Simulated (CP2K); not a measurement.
# C3H9OP (trimethylphosphine oxide): a first try and a second

Wanted: the energy of C3H9OP (trimethylphosphine oxide), PM6.

The calculation is run with CP2K 2026.2.

4 further runs of the same task are left out: 2 that didn't finish, 2 set aside as unsound or not needed.

### Step 1. The molecule

C3H9OP has 14 atoms, charge 0, and is taken as a singlet. As SMILES, `CP(C)(C)=O`. The shape is that of a GFN2-xTB optimisation.

Bond lengths: C1–P2 1.834 Å, P2–C3 1.834 Å, P2–C4 1.834 Å, P2–O5 1.467 Å, C1–H6 1.088 Å, C1–H7 1.085 Å, C1–H8 1.088 Å, C3–H9 1.089 Å, C3–H10 1.088 Å, C3–H11 1.085 Å, C4–H12 1.085 Å, C4–H13 1.089 Å, C4–H14 1.088 Å. Some angles: C1–P2–C3 105.2°, C1–P2–C4 105.2°, C1–P2–O5 113.5°, C3–P2–C4 105.2°, C3–P2–O5 113.5°, C4–P2–O5 113.5°, P2–C1–H6 108.0°, P2–C1–H7 112.3°, P2–C1–H8 108.0°, P2–C3–H9 107.9°.

### Step 2. First attempt

Contents of molecule.pdb:

```
HETATM    1 C    MOL A   1      -1.588   0.542   0.170  1.00  0.00           C
HETATM    2 P    MOL A   1       0.174   0.467  -0.332  1.00  0.00           P
HETATM    3 C    MOL A   1       1.112   0.294   1.234  1.00  0.00           C
HETATM    4 C    MOL A   1       0.362  -1.145  -1.186  1.00  0.00           C
HETATM    5 O    MOL A   1       0.600   1.612  -1.145  1.00  0.00           O
HETATM    6 H    MOL A   1      -1.736   1.457   0.740  1.00  0.00           H
HETATM    7 H    MOL A   1      -1.883  -0.317   0.764  1.00  0.00           H
HETATM    8 H    MOL A   1      -2.193   0.596  -0.733  1.00  0.00           H
HETATM    9 H    MOL A   1       0.989   1.215   1.802  1.00  0.00           H
HETATM   10 H    MOL A   1       2.165   0.180   0.985  1.00  0.00           H
HETATM   11 H    MOL A   1       0.775  -0.553   1.823  1.00  0.00           H
HETATM   12 H    MOL A   1       0.044  -1.977  -0.567  1.00  0.00           H
HETATM   13 H    MOL A   1       1.410  -1.260  -1.457  1.00  0.00           H
HETATM   14 H    MOL A   1      -0.229  -1.111  -2.099  1.00  0.00           H
END
```

Contents of job.inp:

```
&GLOBAL
  PROJECT job
  RUN_TYPE ENERGY
  PRINT_LEVEL MEDIUM
&END GLOBAL

&FORCE_EVAL
  METHOD Quickstep
  &DFT
    # Quickstep
    &QS
      METHOD PM6
      EPS_DEFAULT 1.0E-10
      &SE
        &COULOMB
          CUTOFF [angstrom] 50
          RC_RANGE [angstrom] 0
        &END COULOMB
        &EXCHANGE
          CUTOFF [angstrom] 50
          RC_RANGE [angstrom] 0
        &END EXCHANGE
      &END SE
    &END QS
    &POISSON
      PERIODIC NONE
      POISSON_SOLVER ANALYTIC
    &END POISSON
    # SCF settings
    &SCF
      SCF_GUESS ATOMIC
      EPS_SCF 1.0E-07
      MAX_SCF 100
      ADDED_MOS 2
      &DIAGONALIZATION
        ALGORITHM STANDARD
      &END DIAGONALIZATION
      &MIXING
        METHOD DIRECT_P_MIXING
        ALPHA 0.4
      &END MIXING
    &END SCF
    &PRINT
      &MOMENTS
        PERIODIC F
        REFERENCE COM
        MAX_MOMENT 1
      &END MOMENTS
      &MO ON
        ENERGIES T
        OCCUPATION_NUMBERS T
        NDIGITS 6
        &EACH
          QS_SCF 0
        &END EACH
        ADD_LAST NUMERIC
      &END MO
      &HIRSHFELD OFF
      &END HIRSHFELD
    &END PRINT
  &END DFT
  # structure
  &SUBSYS
    &TOPOLOGY
      COORD_FILE_NAME molecule.pdb
      COORD_FILE_FORMAT PDB
      CONN_FILE_FORMAT OFF
      &CENTER_COORDINATES
      &END CENTER_COORDINATES
    &END TOPOLOGY
  &END SUBSYS
&END FORCE_EVAL
```

Started as:

```console
OMP_NUM_THREADS=1 cp2k.psmp job.inp > job.out
```

Output:

```text
CP2K| version string:                                       CP2K version 2026.2
 CP2K| Input file name                                                   job.inp

 GLOBAL| Basis set file name                                           BASIS_SET
 GLOBAL| Potential file name                                           POTENTIAL
 GLOBAL| Coordinate file name                                       molecule.pdb
 GLOBAL| Method name                                                        CP2K
 GLOBAL| Project name                                                        job
 GLOBAL| Run type                                                         ENERGY
 GLOBAL| FFT library                                                       FFTW3
 GLOBAL| Diagonalization library                                       ScaLAPACK
 GLOBAL| Global print level                                               MEDIUM
 GLOBAL| Total number of message passing processes                             1
 GLOBAL| Number of threads for this process                                    1
 GLOBAL| CPU model name            Intel(R) Xeon(R) Platinum 8375C CPU @ 2.90GHz

 *** WARNING in cell_methods.F:422 :: None of the keywords CELL_FILE_NAME, ***
 *** ABC, or A, B, C are specified in CELL section. CP2K will now attempt  ***
 *** to read TOPOLOGY/COORD_FILE_NAME if its format can be parsed for cell ***
 *** information.                                                          ***

 *******************************************************************************
 *   ___                                                                       *
 *  /   \                                                                      *
 * [ABORT]                                                                     *
 *  \___/              The line <CRYST1> was not found in PDB file!            *
 *    |                                                                        *
 *  O/|                                                                        *
 * /| |                                                                        *
 * / \                                                     cell_methods.F:1196 *
 *******************************************************************************

 ===== Routine Calling Stack =====

            3 read_cell_pdb
            2 topology_control
            1 CP2K
```

It took 1.2 s on 1 thread of Intel Xeon Platinum 8375C at 2.90GHz (Ice Lake), shared host; peak memory 0.16 GiB.

### Step 3. Reading the log

The program refused the input.

The telling line is `\___/              The line <CRYST1> was not found in PDB file`. What is wrong: the input gives no cell.

### Step 4. Second attempt

molecule.pdb is that of step 2.

Contents of calc.inp:

```
&GLOBAL
 PROJECT calc
 RUN_TYPE ENERGY
 PRINT_LEVEL MEDIUM
&END GLOBAL

&FORCE_EVAL
 METHOD Quickstep
 &DFT
  &QS
   METHOD PM6
   EPS_DEFAULT 1.0E-10
   &SE
    &COULOMB
     CUTOFF [angstrom] 50
     RC_RANGE [angstrom] 0
    &END COULOMB
    &EXCHANGE
     CUTOFF [angstrom] 50
     RC_RANGE [angstrom] 0
    &END EXCHANGE
   &END SE
  &END QS
  &POISSON
   PERIODIC NONE
   POISSON_SOLVER ANALYTIC
  &END POISSON
  &SCF
   SCF_GUESS ATOMIC
   EPS_SCF 1.0E-07
   MAX_SCF 100
   ADDED_MOS 2
   &DIAGONALIZATION
    ALGORITHM STANDARD
   &END DIAGONALIZATION
   &MIXING
    METHOD DIRECT_P_MIXING
    ALPHA 0.4
   &END MIXING
  &END SCF
  &PRINT
   &MOMENTS
    PERIODIC F
    REFERENCE COM
    MAX_MOMENT 1
   &END MOMENTS
   &MO ON
    ENERGIES T
    OCCUPATION_NUMBERS T
    NDIGITS 6
    &EACH
     QS_SCF 0
    &END EACH
    ADD_LAST NUMERIC
   &END MO
   &HIRSHFELD OFF
   &END HIRSHFELD
  &END PRINT
 &END DFT
 &SUBSYS
  &CELL
   ABC 20.4 19.6 19.9
   PERIODIC NONE
  &END CELL
  &TOPOLOGY
   COORD_FILE_NAME molecule.pdb
   COORD_FILE_FORMAT PDB
   CONN_FILE_FORMAT OFF
   &CENTER_COORDINATES
   &END CENTER_COORDINATES
  &END TOPOLOGY
 &END SUBSYS
&END FORCE_EVAL
```

Started as:

```console
OMP_NUM_THREADS=1 cp2k.psmp -i calc.inp > calc.out 2>&1
```

Output:

```text
CP2K| version string:                                       CP2K version 2026.2
[...]
 GLOBAL| Method name                                                        CP2K
[...]
 GLOBAL| Run type                                                         ENERGY
[...]
                             - Atoms:                                         14
[...]
                             - Spherical basis functions:                     34
[...]
 Number of electrons:                                                         32
[...]
     1 P_Mix/Diag. 0.40E+00    0.0     0.80077236       -24.9659622101 -2.50E+01
[...]
    18 DIIS/Diag.  0.61E-07    0.0     0.00000006       -34.0301489193 -2.27E-13
  *** SCF run converged in    18 steps ***
  Core-core repulsion energy [eV]:                           2510.82037880529242
  Core Hamiltonian energy [eV]:                             -1544.20538963637910
  Two-electron integral energy [eV]:                        -3785.24486821769233
  Electronic energy [eV]:                                   -3436.82782374522503
  Total energy [eV]:                                         -926.00744493993261
  Atomic reference energy [eV]:                               922.04794155716525
  Heat of formation [kcal/mol]:                               -91.30832438321376
[...]
 SE_DIPOLE| Moment [Debye]          1.46100225       3.91845964      -2.78969366
 SE_DIPOLE| Derivative [a.u.]       0.00000000       0.00000000       0.00000000
 ENERGY| Total FORCE_EVAL ( QS ) energy [hartree]            -34.030148919339908
[...]
```

Run time: 1.3 s. Hardware: 1 thread of Intel Xeon Platinum 8375C at 2.90GHz (Ice Lake), shared host; peak memory 0.19 GiB.

### Step 5. Summary of results

At PM6:

| quantity | value |
| --- | --- |
| total energy | -34.03015 Eh |
| dipole moment | 5.03 D |
| HOMO energy | -10.21 eV |
| LUMO energy | 3.07 eV |
| HOMO–LUMO gap | 13.28 eV |
| heat of formation | -91.3 kcal/mol |
